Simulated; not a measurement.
Stretching the S1–H2 bond and 1 like it together in H2S (SMILES S) (multiplicity 1 held, fragments rigid). Energies count from the point at 1.343 Å.
Geometry at that point (charge 0, multiplicity 1):
| atom | x (Å) | y (Å) | z (Å) |
|---|---|---|---|
| S | -0.0004 | 0.1031 | 0.0000 |
| H | -0.9673 | -0.8283 | 0.0000 |
| H | 0.9732 | -0.8214 | 0.0000 |

Restricted levels (R-, RO-) in cc, def2 and unpolarised 6-31G sets keep to the state of the molecule at rest. Unrestricted levels (U-) break spin symmetry where that is lower. Full CI gives the lowest state of the spin. Curves can end on different states.

Cores are frozen in the correlated methods.

The values were computed with an electronic-structure code (Gaussian basis) for Hartree–Fock, density functionals and correlated methods. Values without a source in brackets are computed.

Energies in kJ/mol.

| R (Å) | R-HF/6-31G | U-HF/6-31G | R-MP2/6-31G | R-SCS-MP2/6-31G | R-CCSD(T)/6-31G | FCI/6-31G |
|---|---|---|---|---|---|---|
| 1.074 | 338 | 338 | 363 | 364 | 372 | 372 |
| 1.208 | 70 | 70 | 83 | 84 | 88 | 88 |
| 1.343 | 0 | 0 | 0 | 0 | 0 | 0 |
| 1.477 | 30 | 30 | 16 | 15 | 9 | 9 |
| 1.611 | 108 | 108 | 80 | 78 | 64 | 64 |
| 1.813 | 262 | 254 | 209 | 204 | 174 | 173 |
| 2.014 | 425 | 336 | 344 | 336 | 284 | 283 |
| 2.350 | 683 | 390 | 542 | 527 | 421 | 424 |
| 2.685 | 902 | 407 | 683 | 659 | 478 | 502 |
| 3.088 | 1109 | 414 | 774 | 736 | 460 | 538 |
| 3.625 | 1304 | 417 | 766 | 703 | 426 | 550 |
| 4.296 | 1455 | 417 | 619 | 520 | 402 | 552 |

Doubts at one or more of the structures used: a restricted determinant that unrestricted orbitals would lower (R-HF/6-31G, R-MP2/6-31G, R-SCS-MP2/6-31G, R-CCSD(T)/6-31G); a spin-contaminated determinant (U-HF/6-31G); other coupled-cluster roots lie near (R-CCSD(T)/6-31G); T1 above 0.05 (R-CCSD(T)/6-31G).

The program is an electronic-structure code.
